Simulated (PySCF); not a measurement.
# One shape, several levels: CH3O− (SMILES C[O-])

Wanted: a comparison of 5 runs (B3LYP/STO-3G, PBE0/STO-3G, r2SCAN/STO-3G, CCSD(T)/STO-3G, FCI/STO-3G) of CH3O−. The job is set up through a Python script.

The results are computed with PySCF 2.14.0.

12 further runs of the same task are left out: 4 that didn't finish, 8 set aside as unsound or not needed.

**1. The molecule**

The species is CH3O− (5 atoms), meant as a singlet with charge -1. SMILES: `C[O-]`. The C1–H4 distance was set to 3.184 Å, away from the relaxed value. At this shape a bond of the SMILES string is far longer than usual.

Bond lengths: C1–O2 1.328 Å, C1–H3 1.137 Å, C1–H5 1.137 Å. Angles: O2–C1–H3 115.8°, O2–C1–H5 115.8°, H3–C1–H5 102.5°.

**2. A single-point energy at B3LYP/STO-3G (run 1)**

The input, input.py:

```python
from pyscf import gto, dft

molecule = gto.Mole()
molecule.atom = '''
C        0.154822      -1.666020       1.202735
O        1.170222      -2.485220       0.953635
H       -0.882678      -2.122820       1.110535
H       -0.049300       0.896000      -0.677200
H        0.131822      -1.210020       2.244335
'''
molecule.max_memory = 1860
molecule.verbose = 3
molecule.basis = 'sto-3g'
molecule.spin = 0
molecule.charge = -1
molecule.build()

mf = dft.RKS(molecule)
mf.xc = 'b3lyp'
mf.grids.level = 5
mf.conv_tol = 1e-10
mf.kernel()
if not mf.converged:
    mf = mf.newton().run(mf.mo_coeff, mf.mo_occ)

energy = mf.e_tot
print('E = %.10f Eh' % energy)
```

On the command line:

```
$ OMP_NUM_THREADS=1 python input.py
```

Standard output:

```text
converged SCF energy = -113.230010066958
E = -113.2300100670 Eh
```

Wall time 3.9 s (1 thread of Arm Neoverse V1, shared host); peak memory 0.17 GiB.

**3. A single-point energy at PBE0/STO-3G (run 2)**

The input, job.py:

```python
from pyscf import gto, dft

mol = gto.Mole()
mol.atom = '''
C      0.154822    -1.666020     1.202735
O      1.170222    -2.485220     0.953635
H     -0.882678    -2.122820     1.110535
H     -0.049300     0.896000    -0.677200
H      0.131822    -1.210020     2.244335
'''
mol.charge = -1
mol.max_memory = 1860
mol.basis = 'sto-3g'
mol.verbose = 3
mol.spin = 0
mol.build()

mf = dft.RKS(mol, xc='pbe0')
mf.grids.level = 5
mf.conv_tol = 1e-10
mf.kernel()
if not mf.converged:
    mf = mf.newton().run(mf.mo_coeff, mf.mo_occ)

e_final = mf.e_tot
print('Final energy', e_final)
```

On the command line:

```
$ OMP_NUM_THREADS=1 python job.py
```

Standard output:

```text
converged SCF energy = -113.100368712965
Final energy -113.10036871296454
```

Wall time 2.7 s (1 thread of Arm Neoverse V1, shared host); peak memory 0.17 GiB.

Run 3 isn't shown in full; the table further down has it.

**4. The energy at CCSD(T)/STO-3G (run 4)**

The input, job.py:

```python
from pyscf import gto, cc

system = gto.Mole()
system.atom = [
    ('C', (0.154822, -1.666020, 1.202735)),
    ('O', (1.170222, -2.485220, 0.953635)),
    ('H', (-0.882678, -2.122820, 1.110535)),
    ('H', (-0.049300, 0.896000, -0.677200)),
    ('H', (0.131822, -1.210020, 2.244335)),
]
system.charge = -1
system.max_memory = 1860
system.basis = 'sto-3g'
system.verbose = 4
system.build()

mf = system.RHF()
mf.conv_tol = 1e-10
mf.kernel()
if not mf.converged:
    mf = mf.newton().run(mf.mo_coeff, mf.mo_occ)

mycc = cc.CCSD(mf, frozen=2)
mycc.kernel()
e_t = mycc.ccsd_t()
e_final = mycc.e_tot + e_t
print('Final energy', e_final)
```

On the command line:

```
$ OMP_NUM_THREADS=1 python job.py
```

Standard output:

```text
PySCF version 2.14.0

[INPUT] num. atoms = 5
[INPUT] num. electrons = 18
[INPUT] charge = -1
[INPUT] spin (= nelec alpha-beta = 2S) = 0
[INPUT] symmetry False subgroup None
[INPUT] Mole.unit = angstrom
[INPUT] Symbol           X                Y                Z      unit          X                Y                Z       unit  Magmom
[INPUT]  1 C      0.154822000000  -1.666020000000   1.202735000000 AA    0.292571178057  -3.148321518048   2.272839750429 Bohr   0.0
[INPUT]  2 O      1.170222000000  -2.485220000000   0.953635000000 AA    2.211399084941  -4.696385159292   1.802108972800 Bohr   0.0
[INPUT]  3 H     -0.882678000000  -2.122820000000   1.110535000000 AA   -1.668019676179  -4.011548411749   2.098607001744 Bohr   0.0
[INPUT]  4 H     -0.049300000000   0.896000000000  -0.677200000000 AA   -0.093163497941   1.693194607610  -1.279722531555 Bohr   0.0
[INPUT]  5 H      0.131822000000  -1.210020000000   2.244335000000 AA    0.249107477192  -2.286606405246   4.241178481776 Bohr   0.0

[... 48 lines left out ...]
converged SCF energy = -112.485605967361
[... 12 lines left out ...]
Init t2, MP2 energy = -112.655921606247  E_corr(MP2) -0.170315638886691
[... 19 lines left out ...]
CCSD converged
[... 2 lines left out ...]
Final energy -112.70685238626334
```

Wall time 1.1 s (1 thread of Arm Neoverse V1, shared host); peak memory 0.12 GiB.

**5. The energy at FCI/STO-3G (run 5)**

The input, calc.py:

```python
from pyscf import gto, scf, mcscf
from pyscf import fci

system = gto.M(
    atom='''
C      0.154822    -1.666020     1.202735
O      1.170222    -2.485220     0.953635
H     -0.882678    -2.122820     1.110535
H     -0.049300     0.896000    -0.677200
H      0.131822    -1.210020     2.244335
''',
    basis='sto-3g',
    verbose=3,
    spin=0,
    charge=-1,
    max_memory=1860,
)

hf = scf.RHF(system)
hf.conv_tol = 1e-10
hf.kernel()
if not hf.converged:
    hf = hf.newton().run(hf.mo_coeff, hf.mo_occ)

cas = mcscf.CASCI(hf, hf.mo_coeff.shape[-1] - 2, (system.nelec[0] - 2, system.nelec[1] - 2))  # full CI above the frozen core
cas.fcisolver = fci.direct_spin0.FCI(system)  # even spin states alone
cas.kernel()
print('<S^2> = %.4f' % cas.fcisolver.spin_square(cas.ci, cas.ncas, cas.nelecas)[0])
etot = cas.e_tot
print('E(%s) = %.9f' % ('FCI', etot))
```

On the command line:

```
$ OMP_NUM_THREADS=1 python calc.py
```

Standard output:

```text
converged SCF energy = -112.485605967361
CASCI E = -112.696065637486  E(CI) = -40.6411421646136  S^2 = 0.0000000
<S^2> = 0.0000
E(FCI) = -112.696065637
```

Run time: 2.2 s. Hardware: 1 thread of Arm Neoverse V1, shared host; peak memory 0.14 GiB.

**6. The series**

```csv
run,level,integration grid,frozen core orbitals,energy (Eh),HOMO energy (eV),LUMO energy (eV),HOMO–LUMO gap (eV),wall time
1,B3LYP/STO-3G,5,–,-113.230010,6.75,8.24,1.49,3.9 s
2,PBE0/STO-3G,5,–,-113.100369,6.74,8.46,1.72,2.7 s
3,r2SCAN/STO-3G,5,–,-113.195283,7.14,7.74,0.60,9.9 s
4,CCSD(T)/STO-3G,–,2,-112.706852,5.71,11.02,5.31,1.1 s
5,FCI/STO-3G,–,2,-112.696066,5.71,11.02,5.31,2.2 s
```

**7. Outcome**

| quantity | value |
| --- | --- |
| run 5: total energy | -112.69607 Eh |
| run 5: HOMO energy (Hartree–Fock orbitals) | 5.71 eV |
| run 5: LUMO energy (Hartree–Fock orbitals) | 11.02 eV |
| run 5: HOMO–LUMO gap (to an unbound level, set by the basis) | 5.31 eV |
| run 5: correlation energy (2 core orbitals frozen) | -210.5 mEh |

Against full CI in this basis: CCSD(T) -10.8 mEh. Over runs 1, 2, 3 the HOMO–LUMO gap runs from 0.60 eV (r2SCAN/STO-3G) to 1.72 eV (PBE0/STO-3G). The empty levels of an anion lie above zero and hang on the basis. Totals of different functionals can't be ranked against each other. In runs 1, 2, 3, 4, 5 the HOMO lies above zero, so the outermost electron may be held by the basis alone. In run 4 the T1 diagnostic is large, so a single reference may not serve. In runs 1, 2, 3, 4, 5 the basis is minimal, so the values are rough. All runs together took 20 s, the longest 9.9 s.
